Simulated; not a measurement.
# Surface energy of the (10-11) face of hcp Mg at several levels of theory

No measured value is used here.

| level (code) | value (J/m²) |
|---|---|
| LDA | 0.73 |
| PBE | 0.64 |
| PBEsol | 0.72 |

Computed faces are unreconstructed. Each level is taken at its own relaxed cell. The program's density-functional and Hartree–Fock values are scalar-relativistic unless marked +SOC, with PAW data made under PBE.

The program is an electronic-structure code.
